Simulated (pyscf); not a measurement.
PySCF, gas phase, ωB97X-D3(BJ)/def2-SVP geometries.

Question: How much does it cost (ΔH, 298 K, ωB97M-D3(BJ)/def2-TZVP) to split H₃C–C(CH₃)(CH₃)–N=Ta(NH₂)(NH₂)–NH₂ at its C–N bond into H₃C–C•(CH₃)–CH₃ + [N=Ta(NH₂)(NH₂)–NH₂]•?

Answer: C–N to H₃C–C•(CH₃)–CH₃ + [N=Ta(NH₂)(NH₂)–NH₂]•: 423.6 kJ/mol. The 7 functionals that were run give +378.5 (r²SCAN) to +426.8 kJ/mol (ωB97X-D3(BJ)/def2-TZVP). The radicals are drawn with the spin at the cut bond; how far it spreads was not checked. Other isomers of H₃C–C•(CH₃)–CH₃, [N=Ta(NH₂)(NH₂)–NH₂]• were not searched in full and may lie lower. Open-shell species with a d-block atom are single-reference here; other states, and whether the spin sits on metal or ligand, were not checked. Elements past Kr carry the def2 core potentials, without spin-orbit coupling.
